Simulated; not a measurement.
Born–Oppenheimer molecular dynamics of BH$_{3}$O (5 atoms, charge 0, multiplicity 1). It starts from a relaxed structure.

Level of theory: RKS PBE0-D4/def2-TZVP.

```json
{
  "ensemble": "NVT, Langevin thermostat",
  "time step": "0.5 fs",
  "steps asked": "150",
  "set temperature": "400 K",
  "friction": "1 /fs",
  "seed": "980713"
}
```

First frame:

```xyz
5
Properties=species:S:1:pos:R:3
B 0.015 -0.065 -0.036
H -0.074 -0.120 1.161
H 1.034 0.220 -0.594
O -1.052 -0.329 -0.817
H -1.844 -0.553 -0.321
```

What does the run give?

All steps were run.

| Item | Value |
| --- | --- |
| steps done | 150 |
| time covered | 75 fs |
| mean temperature over the second half | 436 K |
| spread of the potential energy over the second half | 16.9 meV per atom |
| mean potential energy of the second half above the start | 46.5 meV per atom |

A run of 0.075 ps of so small a system gives no equilibrium averages. The friction is so strong that the motion is overdamped, so the time scale means little.

What happens to the structure?

The same pairs are bonded in the first frame and the last. Pairs count as bonded within 1.25 times the sum of covalent radii (0.12 Å more for H–H). The details hang on the random start.

How do temperature and energy run in time?


| time (fs) | T (K) | potential energy less start (eV) |
| --- | --- | --- |
| 0.0 | 320 | 0.000 |
| 3.5 | 369 | 0.081 |
| 7.0 | 411 | 0.140 |
| 10.5 | 304 | 0.071 |
| 14.0 | 511 | 0.107 |
| 17.5 | 515 | 0.138 |
| 21.0 | 451 | 0.173 |
| 24.5 | 412 | 0.294 |
| 28.0 | 508 | 0.329 |
| 31.5 | 454 | 0.297 |
| 35.0 | 426 | 0.185 |
| 38.5 | 598 | 0.307 |
| 42.0 | 322 | 0.428 |
| 45.5 | 534 | 0.293 |
| 49.0 | 370 | 0.231 |
| 52.5 | 380 | 0.231 |
| 56.0 | 268 | 0.268 |
| 59.5 | 346 | 0.182 |
| 63.0 | 188 | 0.186 |
| 66.5 | 907 | 0.191 |
| 70.0 | 452 | 0.149 |
| 73.5 | 475 | 0.127 |

Time of the run: 84 s on 2 threads of Arm Neoverse V1 (shared host), peak memory 0.11 GiB.
